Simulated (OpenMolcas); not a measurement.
# One shape, several levels: SiO2 (silica)

Wanted: a comparison of 6 runs (M06-2X/STO-3G, PBE0/STO-3G, UPBE/STO-3G, r2SCAN/STO-3G, MP2/STO-3G, ACPF/STO-3G) of SiO2 (silica). 

The calculation is run with OpenMolcas 26.06.

**1. The system as given**

SiO2: 3 atoms, total charge 0, spin state singlet. As SMILES, `O=[Si]=O`. The Si2–O3 distance was set to 2.635 Å, away from the relaxed value. At this shape the atoms don't form one bonded unit as the SMILES string has it.

Bond lengths: O1–Si2 1.506 Å. A long bond or contact: Si2–O3 2.635 Å.

**2. The energy at M06-2X/STO-3G (run 1)**

Contents of run.input:

```
* O2Si Kohn-Sham DFT
&GATEWAY
BasLib = $CurrDir
Coord
3
angstrom
O        1.221019       2.151807       0.907830
Si       0.523279       0.922207       0.389070
O       -0.697730      -1.229610      -0.518760
Basis = STO-3G
Group = NoSym
&SEWARD
GridInput
Grid=UltraFine
End of Grid
&SCF
KSDFT = M062X
Thresholds = 1e-10 1e-07 1e-07 1e-05
PrOrbitals = 1 1
```

The basis set STO-3G is read from a file made from the Basis Set Exchange's data (not shown).

On the command line:

```bash
export MOLCAS_MEM=1860
pymolcas run.input > run.log
```

Standard output:

```text
--- Start Module: gateway ---
[...]
--- Stop Module: gateway /rc=_RC_ALL_IS_WELL_ ---
--- Start Module: seward ---
[...]
      Basis functions           19
--- Stop Module: seward /rc=_RC_ALL_IS_WELL_ ---
--- Start Module: scf ---
[...]
       Convergence after  14 Iterations
[...]
::    Total KS-DFT energy                            -434.2394008172
[...]
      Total spin, S                                     0.0000000000
[...]
      Total electronic charge=   30.000000
      Total            charge=   -0.000000
[...]
      Dipole Moment (debye):
      Origin of the operator (angstrom)=    0.3837    0.6762    0.2853
                   X=  3.2891E-02               Y=  5.8009E-02               Z=  2.4469E-02           Total=  7.1032E-02
      Quadrupole Moment (debye*angstrom):
[...]
--- Stop Module: scf /rc=_RC_ALL_IS_WELL_ ---
[...]
```

Run time: 4.5 s. Hardware: 1 thread of Arm Neoverse V1, shared host; peak memory 0.37 GiB.

**3. A single-point energy at PBE0/STO-3G (run 2)**

Contents of run.input:

```
&gateway
 baslib=$CurrDir
 coord
 3
 angstrom
 O        1.221019       2.151807       0.907830
 Si       0.523279       0.922207       0.389070
 O       -0.697730      -1.229610      -0.518760
 basis=STO-3G
 group=NoSym

&seward
 gridinput
 Grid=UltraFine
 End of Grid

&scf
 ksdft=PBE0
 thresholds=1e-10 1e-07 1e-07 1e-05
 prorbitals=1 1
```

The basis set STO-3G is read from a file made from the Basis Set Exchange's data (not shown).

On the command line:

```bash
export MOLCAS_MEM=1860
pymolcas run.input > run.log
```

Standard output:

```text
--- Start Module: gateway ---
[...]
--- Stop Module: gateway /rc=_RC_ALL_IS_WELL_ ---
--- Start Module: seward ---
[...]
      Basis functions           19
--- Stop Module: seward /rc=_RC_ALL_IS_WELL_ ---
--- Start Module: scf ---
[...]
       Convergence after  15 Iterations
[...]
::    Total KS-DFT energy                            -433.9710418292
[...]
      Total spin, S                                     0.0000000000
[...]
      Total electronic charge=   30.000000
      Total            charge=   -0.000000
[...]
      Dipole Moment (debye):
      Origin of the operator (angstrom)=    0.3837    0.6762    0.2853
                   X=  2.7800E-01               Y=  4.8997E-01               Z=  2.0671E-01           Total=  6.0007E-01
      Quadrupole Moment (debye*angstrom):
[...]
--- Stop Module: scf /rc=_RC_ALL_IS_WELL_ ---
[...]
```

Wall time 3.9 s (1 thread of Arm Neoverse V1, shared host); peak memory 0.37 GiB.

Runs 3 to 5 aren't shown in full; the table further down has their settings and results.

**4. A single-point energy at ACPF/STO-3G (run 6)**

Contents of run.input:

```
&gateway
baslib=$CurrDir
coord
3
angstrom
O        1.221019       2.151807       0.907830
Si       0.523279       0.922207       0.389070
O       -0.697730      -1.229610      -0.518760
basis=STO-3G
group=NoSym
&seward
&scf
thresholds=1e-10 1e-07 1e-07 1e-05
prorbitals=1 1
&motra
frozen=7
&guga
electrons=16
spin=1
inactive=8
active=0
ciall=1
&cpf
acpf
```

The basis set STO-3G is read from a file made from the Basis Set Exchange's data (not shown).

On the command line:

```bash
export MOLCAS_MEM=1860
pymolcas run.input > run.log
```

Standard output:

```text
--- Start Module: gateway ---
[...]
--- Stop Module: gateway /rc=_RC_ALL_IS_WELL_ ---
[...]
      Basis functions           19
[...]
       Convergence after  15 Iterations
[...]
::    Total SCF energy                               -433.0699497521
[...]
      Total spin, S                                     0.0000000000
[...]
      *** WARNING: Default frozen orbitals is overwritten by user input.
      *** Default values:   4
[...]
--- Start Module: guga ---
[...]
--- Stop Module: guga /rc=_RC_ALL_IS_WELL_ ---
--- Start Module: cpf ---
[...]
      Active orbitals                            0       0
[...]
      Spin quantum number                      0.0
[...]
     FINAL ACPF ENERGY        -433.25577691
     FINAL CORRELATION ENERGY   -0.18582716  REFERENCE ENERGY    -433.06994975
[...]
      Title:  ACPF natural orbitals
[...]
      Total electronic charge=   30.000000
      Total            charge=    0.000000
[...]
      Dipole Moment (debye):
      Origin of the operator (angstrom)=    0.3837    0.6762    0.2853
                   X=  5.7253E-02               Y=  1.0090E-01               Z=  4.2570E-02           Total=  1.2358E-01
      Quadrupole Moment (debye*angstrom):
[...]
--- Stop Module: cpf /rc=_RC_ALL_IS_WELL_ ---
[...]
```

Run time: 1.9 s. Hardware: 1 thread of Arm Neoverse V1, shared host; peak memory 0.37 GiB.

**5. The series**

```csv
run,level,scramble,integration grid,frozen core orbitals,energy (Eh),dipole moment (D) of the reference,HOMO energy (eV),LUMO energy (eV),wall time
1,M06-2X/STO-3G,–,UltraFine,–,-434.239401,0.07,-5.33,1.96,4.5 s
2,PBE0/STO-3G,–,UltraFine,–,-433.971042,0.60,-2.68,0.31,3.9 s
3,UPBE/STO-3G,0.25,UltraFine,–,-433.985611,0.11,-0.87,-0.18,7.8 s
4,r2SCAN/STO-3G,–,UltraFine,–,-434.114175,10.78,-2.77,-1.74,17 s
5,MP2/STO-3G,–,–,7,-433.227011,1.12,-8.23,6.98,1.7 s
6,ACPF/STO-3G,–,–,7,-433.255777,1.12,-8.23,6.98,1.9 s
```

**6. Results**

| quantity | value |
| --- | --- |
| run 6: total energy | -433.25578 Eh |
| run 6: dipole moment (mean-field density) | 1.12 D |
| run 6: HOMO energy (Hartree–Fock orbitals) | -8.23 eV |
| run 6: LUMO energy (Hartree–Fock orbitals) | 6.98 eV |
| run 6: HOMO–LUMO gap (Hartree–Fock orbitals) | 15.21 eV |
| run 6: correlation energy (7 core orbitals frozen) | -185.8 mEh |

Among the runs that give it from their own density at one geometry, the dipole moment runs from 0.07 D (M06-2X/STO-3G) to 10.78 D (r2SCAN/STO-3G). A spread this wide suggests that the runs stand on different electronic states. Among the like runs compared (one geometry, species and surroundings), the HOMO–LUMO gap runs from 0.69 eV (UPBE/STO-3G) to 7.28 eV (M06-2X/STO-3G). Totals of different functionals can't be ranked against each other. In runs 1, 2, 3, 4, 5, 6 the basis is minimal, so dipoles, gaps and forces are rough. Spin contamination of the reference: run 3 ⟨S²⟩ = 0.98. Values this far off mean a mixture of spin states, so those rows aren't the state named. All runs together took 36 s, the longest 17 s.
